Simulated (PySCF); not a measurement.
CH5O, charge +1, singlet, geometry from GFN2-xTB. Base run: MP2/3-21G (PySCF).

PySCF was given this input:
```python
from pyscf import gto, scf, mp

mol = gto.Mole()
mol.atom = '''
    C    -0.01927668    0.75112854    0.00090995
    O    -0.01945091   -0.71002909    0.07309383
    H    -1.05393514    1.08479565    0.06211764
    H     0.89956319   -1.05604335    0.06619891
    H     0.52546643    1.12435414    0.86667889
    H     0.43988827    1.11244731   -0.91822338
    H    -0.53971541   -1.09209225   -0.66698245
'''
mol.basis = '3-21g'
mol.charge = 1
mol.verbose = 5
mol.build()

mf = scf.RHF(mol)
mf.kernel()

pt = mp.MP2(mf)
pt.kernel()
print('E(MP2) = %.10f' % pt.e_tot)
```

Variants of this job, named by their change:

```tsv
change	ΔE vs base (kcal/mol)	SCF-reference <S^2>	SCF cycles	outcome
base	0.000	0.000	9	converged
charge = 2; multiplicity = 2	(withheld)	(withheld)	16	converged
charge = 1; multiplicity = 3	-	-	50	not converged
charge = 0; multiplicity = 2	-53.12	0.758	12	converged
reference = unrestricted	0.000	0.000	10	converged
charge = 1; multiplicity = 5	(withheld)	(withheld)	26	converged
charge = 2; multiplicity = 4	720.3	3.761	17	converged
charge = 3; multiplicity = 1	1159.2	0.000	11	converged
```

Task: Some entries are withheld; supply them.

Result: 
- charge = 2; multiplicity = 2, ΔE vs base (kcal/mol): 467.0
- charge = 2; multiplicity = 2, SCF-reference <S^2>: 0.761
- charge = 1; multiplicity = 5, ΔE vs base (kcal/mol): 536.0
- charge = 1; multiplicity = 5, SCF-reference <S^2>: 6.012

Open shells are given as the SCF converged; they aren't shown to be the lowest states, and a large step between rows can be another state.

All states are at the same geometry, so the differences are vertical. Another spin state of an ion may lie lower. Anions depend strongly on diffuse functions, and one that lies above the neutral species isn't bound at this level. A row whose <S^2> is well above S(S+1) is a mixture of spin states.
